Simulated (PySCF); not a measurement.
Calculation: M06-2X/def2-TZVP // PBE0-D3(BJ)/def2-TZVP in PySCF 2.14.0. All species are isolated molecules in the gas phase. One relaxed conformer stands for a flexible species; it need not be the lowest. Excitations are Tamm–Dancoff values on a coarser integration grid. The basis has no diffuse functions, so Rydberg states are missing or too high.

Reference species (SMILES): `C=C(C)C` (neutral, multiplicity 1).

The HOMO–LUMO gap is 9.71 eV and the T1 excitation (TDA) comes out as 4.81 eV. The brightest of the four lowest singlets (TDA) comes out as 7.85 eV.

Changed species: `C=CCC` (C–C–C–C torsion 120°).

Predict the effect on the HOMO–LUMO gap, T1 excitation (TDA) and brightest of the four lowest singlets (TDA).

the HOMO–LUMO gap rises by 0.17 eV, to 9.88 eV; the T1 excitation (TDA) increases by 0.06 eV, to 4.87 eV; the brightest of the four lowest singlets (TDA) increases by 0.14 eV, to 7.99 eV.
